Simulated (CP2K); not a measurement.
**C3H5FO (SMILES C=COCF): MNDOD**

What is the energy difference between two shapes of C3H5FO at MNDOD? 

The calculation is run with CP2K 2026.2.

5 further runs of the same task are left out: 1 that didn't finish, 4 set aside as unsound or not needed.

### Step 1. The system as given

C3H5FO has 10 atoms, charge 0, and is taken as a singlet. SMILES: `C=COCF`. Geometry: relaxed at GFN2-xTB. This is one conformer, not always the lowest.

Bond lengths: C1–C2 1.322 Å, C2–O3 1.358 Å, O3–C4 1.387 Å, C4–F5 1.352 Å, C1–H6 1.075 Å, C1–H7 1.073 Å, C2–H8 1.081 Å, C4–H9 1.103 Å, C4–H10 1.103 Å. Some angles: C1–C2–O3 128.3°, C2–O3–C4 117.4°, O3–C4–F5 107.1°, C1–C2–H8 122.6°, O3–C2–H8 109.1°, C2–C1–H6 123.7°, C2–C1–H7 119.7°, O3–C4–H9 112.0°, O3–C4–H10 111.9°, F5–C4–H9 107.5°.

### Step 2. Energy and gradient at MNDOD

The input, molecule.xyz:

```xyz
10

C     -0.958110    -0.684810     0.919970
C     -0.241120    -1.071440    -0.121810
O      0.608200    -0.331160    -0.879920
C      0.759870     1.006710    -0.545610
F      1.631520     1.540580    -1.431300
H     -0.951810     0.316710     1.310310
H     -1.591210    -1.391080     1.422320
H     -0.261640    -2.083740    -0.499050
H      1.192050     1.133720     0.461600
H     -0.187740     1.564530    -0.636520
```

The input, molecule.inp:

```
&GLOBAL
   PROJECT_NAME molecule
   RUN_TYPE ENERGY_FORCE
   PRINT_LEVEL MEDIUM
&END GLOBAL
&FORCE_EVAL
   METHOD QUICKSTEP
   &DFT
      # Quickstep
      &QS
         METHOD MNDOD
         EPS_DEFAULT 1.0E-10
         &SE
            &COULOMB
               CUTOFF [angstrom] 50
               RC_RANGE [angstrom] 0
            &END COULOMB
            &EXCHANGE
               CUTOFF [angstrom] 50
               RC_RANGE [angstrom] 0
            &END EXCHANGE
         &END SE
      &END QS
      &POISSON
         PERIODIC NONE
         POISSON_SOLVER ANALYTIC
      &END POISSON
      &SCF
         SCF_GUESS ATOMIC
         EPS_SCF 1.0E-07
         MAX_SCF 100
         ADDED_MOS 8
         &DIAGONALIZATION
            ALGORITHM STANDARD
         &END DIAGONALIZATION
         &MIXING
            METHOD DIRECT_P_MIXING
            ALPHA 0.4
         &END MIXING
      &END SCF
      # extra output
      &PRINT
         &MOMENTS
            PERIODIC F
            REFERENCE COM
            MAX_MOMENT 1
         &END MOMENTS
         &MO ON
            ENERGIES T
            OCCUPATION_NUMBERS T
            NDIGITS 6
            &EACH
               QS_SCF 0
            &END EACH
            ADD_LAST NUMERIC
         &END MO
         &HIRSHFELD OFF
         &END HIRSHFELD
      &END PRINT
   &END DFT
   # atoms, cell and kinds
   &SUBSYS
      # box in angstrom
      &CELL
         ABC 19.2 19.6 18.9
         PERIODIC NONE
      &END CELL
      &TOPOLOGY
         COORD_FILE_NAME molecule.xyz
         COORD_FILE_FORMAT XYZ
         &CENTER_COORDINATES
         &END CENTER_COORDINATES
      &END TOPOLOGY
   &END SUBSYS
   &PRINT
      &FORCES ON
      &END FORCES
   &END PRINT
&END FORCE_EVAL
```

Started as:

```
$ OMP_NUM_THREADS=1 cp2k.psmp -i molecule.inp > molecule.out 2>&1
```

What it wrote:

```text
CP2K| version string:                                       CP2K version 2026.2
[...]
 GLOBAL| Method name                                                        CP2K
[...]
 GLOBAL| Run type                                                   ENERGY_FORCE
[...]
                             - Atoms:                                         10
[...]
                             - Spherical basis functions:                     25
[...]
 Number of electrons:                                                         30
[...]
     1 P_Mix/Diag. 0.40E+00    0.0     0.75555777       -38.2531729320 -3.83E+01
[...]
    17 DIIS/Diag.  0.60E-07    0.0     0.00000004       -46.1449062518 -2.84E-14
  *** SCF run converged in    17 steps ***
  Core-core repulsion energy [eV]:                           2342.02261986126814
  Core Hamiltonian energy [eV]:                             -2042.47331339135985
  Two-electron integral energy [eV]:                        -3110.43212702252094
  Electronic energy [eV]:                                   -3597.68937690262010
  Total energy [eV]:                                        -1255.66675704135218
  Atomic reference energy [eV]:                              1252.51561080332363
  Heat of formation [kcal/mol]:                               -72.66716430476960
[...]
 SE_DIPOLE| Moment [Debye]          1.61739841       0.32255964      -1.88840354
 SE_DIPOLE| Derivative [a.u.]       0.00000000       0.00000000       0.00000000
 ENERGY| Total FORCE_EVAL ( QS ) energy [hartree]            -46.144906251756602
 FORCES| Atomic forces [hartree/bohr]
 FORCES|   Atom     x               y               z               |f|
 FORCES|      1 -1.26063837E-02  7.39189051E-03  1.85372798E-02   2.36049083E-02
 FORCES|      2  1.60426501E-02 -1.27254981E-02 -2.49822238E-02   3.23019571E-02
 FORCES|      3  1.85161827E-03 -1.42022772E-02 -7.74522714E-03   1.62825585E-02
 FORCES|      4  2.20478638E-02  2.64146166E-02 -1.72747963E-02   3.85001150E-02
 FORCES|      5  2.89630580E-03 -6.09125787E-03 -6.02358415E-03   9.04298489E-03
 FORCES|      6 -5.47861972E-03  7.69847054E-03  9.89927618E-03   1.36849330E-02
 FORCES|      7 -8.65692579E-03 -5.26414524E-03  8.68139252E-03   1.33424198E-02
 FORCES|      8 -1.08202234E-03 -1.70019616E-02 -5.36884986E-03   1.78623072E-02
 FORCES|      9  4.56176214E-03  3.04599401E-03  2.17785721E-02   2.24587167E-02
 FORCES|     10 -1.95762486E-02  1.07341683E-02  2.49816064E-03   2.24653663E-02
 FORCES| Sum     7.63278329E-16 -5.55111512E-16 -9.57567359E-16
 FORCES| Total atomic force                                       1.34449911E-15
[...]
```

It took 0.42 s on 1 thread of Arm Neoverse N1, shared host; peak memory 0.14 GiB.

### Step 3. The distorted shape, same level

The input, molecule.xyz:

```xyz
10

C     -0.905552    -0.780651     0.941614
C     -0.280734    -1.048763    -0.065327
O      0.577938    -0.365154    -0.889667
C      0.751713     0.959492    -0.547177
F      1.694702     1.517407    -1.457559
H     -1.006226     0.372824     1.305619
H     -1.541507    -1.339440     1.395017
H     -0.133627    -2.098134    -0.432722
H      1.185359     1.134510     0.448622
H     -0.175600     1.612360    -0.551313
```

The input, job.inp:

```
&FORCE_EVAL
  METHOD QUICKSTEP
  &DFT
    &QS
      METHOD MNDOD
      EPS_DEFAULT 1.0E-10
      &SE
        &COULOMB
          CUTOFF [angstrom] 50
          RC_RANGE [angstrom] 0
        &END COULOMB
        &EXCHANGE
          CUTOFF [angstrom] 50
          RC_RANGE [angstrom] 0
        &END EXCHANGE
      &END SE
    &END QS
    &POISSON
      PERIODIC NONE
      POISSON_SOLVER ANALYTIC
    &END POISSON
    &SCF
      SCF_GUESS ATOMIC
      EPS_SCF 1.0E-07
      MAX_SCF 100
      ADDED_MOS 8
      &DIAGONALIZATION
        ALGORITHM STANDARD
      &END DIAGONALIZATION
      &MIXING
        METHOD DIRECT_P_MIXING
        ALPHA 0.4
      &END MIXING
    &END SCF
    &PRINT
      &MOMENTS
        PERIODIC F
        REFERENCE COM
        MAX_MOMENT 1
      &END MOMENTS
      &MO ON
        ENERGIES T
        OCCUPATION_NUMBERS T
        NDIGITS 6
        &EACH
          QS_SCF 0
        &END EACH
        ADD_LAST NUMERIC
      &END MO
      &HIRSHFELD OFF
      &END HIRSHFELD
    &END PRINT
  &END DFT
  &SUBSYS
    &CELL
      ABC 19.2 19.7 18.9
      PERIODIC NONE
    &END CELL
    &TOPOLOGY
      COORD_FILE_NAME molecule.xyz
      COORD_FILE_FORMAT XYZ
      &CENTER_COORDINATES
      &END CENTER_COORDINATES
    &END TOPOLOGY
  &END SUBSYS
  &PRINT
    &FORCES ON
    &END FORCES
  &END PRINT
&END FORCE_EVAL

&GLOBAL
  PROJECT_NAME job
  RUN_TYPE ENERGY_FORCE
  PRINT_LEVEL MEDIUM
&END GLOBAL
```

Started as:

```
$ OMP_NUM_THREADS=1 cp2k.psmp job.inp > job.out
```

What it wrote:

```text
CP2K| version string:                                       CP2K version 2026.2
[...]
 GLOBAL| Method name                                                        CP2K
[...]
 GLOBAL| Run type                                                   ENERGY_FORCE
[...]
                             - Atoms:                                         10
[...]
                             - Spherical basis functions:                     25
[...]
 Number of electrons:                                                         30
[...]
     1 P_Mix/Diag. 0.40E+00    0.0     0.80446061       -38.2299464511 -3.82E+01
[...]
    17 DIIS/Diag.  0.45E-07    0.0     0.00000008       -46.0823467883  4.26E-14
  *** SCF run converged in    17 steps ***
  Core-core repulsion energy [eV]:                           2331.55275879944202
  Core Hamiltonian energy [eV]:                             -2041.22290110195286
  Two-electron integral energy [eV]:                        -3088.58857032814012
  Electronic energy [eV]:                                   -3585.51718626602315
  Total energy [eV]:                                        -1253.96442746658090
  Atomic reference energy [eV]:                              1252.51561080332363
  Heat of formation [kcal/mol]:                               -33.41050860980251
[...]
 SE_DIPOLE| Moment [Debye]          1.99784450       0.51967795      -2.14543326
 SE_DIPOLE| Derivative [a.u.]       0.00000000       0.00000000       0.00000000
 ENERGY| Total FORCE_EVAL ( QS ) energy [hartree]            -46.082346788270797
 FORCES| Atomic forces [hartree/bohr]
 FORCES|   Atom     x               y               z               |f|
 FORCES|      1 -5.80545053E-02  2.01197227E-01  1.26233708E-01   2.44510938E-01
 FORCES|      2  1.41238548E-01 -9.52966057E-02 -1.90503484E-01   2.55580414E-01
 FORCES|      3 -9.44273949E-03  9.31142215E-03  3.30993773E-03   1.36683430E-02
 FORCES|      4  5.75705304E-02  7.54304568E-02 -5.33539785E-02   1.08861227E-01
 FORCES|      5 -5.33630675E-02 -3.72380870E-02  3.92567525E-02   7.59959519E-02
 FORCES|      6  4.81156400E-03 -6.16824364E-02 -9.15952895E-03   6.25441531E-02
 FORCES|      7 -7.91116414E-02 -7.77432235E-02  6.97354208E-02   1.31017898E-01
 FORCES|      8 -1.33946124E-02 -2.67678912E-03  2.68458262E-03   1.39207695E-02
 FORCES|      9  9.42080829E-03 -4.26345999E-03  2.18655969E-02   2.41874564E-02
 FORCES|     10  3.25115328E-04 -7.03850401E-03 -1.00690076E-02   1.22894733E-02
 FORCES| Sum     1.18655086E-15 -4.71844785E-16  4.92661467E-16
 FORCES| Total atomic force                                       1.36866934E-15
[...]
```

It took 0.42 s on 1 thread of Arm Neoverse N1, shared host; peak memory 0.14 GiB.

### Step 4. Results

At MNDOD:

```
                                                  quantity           value
                                 first shape: total energy    -46.14491 Eh
                                first shape: dipole moment          2.51 D
                                  first shape: HOMO energy        -9.98 eV
                                  first shape: LUMO energy         0.84 eV
                                first shape: HOMO–LUMO gap        10.82 eV
    first shape: heat of formation at this unrelaxed shape  -72.7 kcal/mol
                     first shape: largest force on an atom      1.980 eV/Å
                             distorted shape: total energy    -46.08235 Eh
                            distorted shape: dipole moment          2.98 D
                              distorted shape: HOMO energy       -10.70 eV
                              distorted shape: LUMO energy         1.05 eV
                            distorted shape: HOMO–LUMO gap        11.74 eV
distorted shape: heat of formation at this unrelaxed shape  -33.4 kcal/mol
                 distorted shape: largest force on an atom     13.142 eV/Å
                    energy change with the atoms displaced        1.702 eV
```

With the atoms displaced the energy rises by 1.70 eV (39 kcal/mol). The first shape isn't relaxed at this level, so the change isn't measured from a minimum. The largest force (first shape) is 1.98 eV/Å: the shape isn't a stationary point for this species at this level.
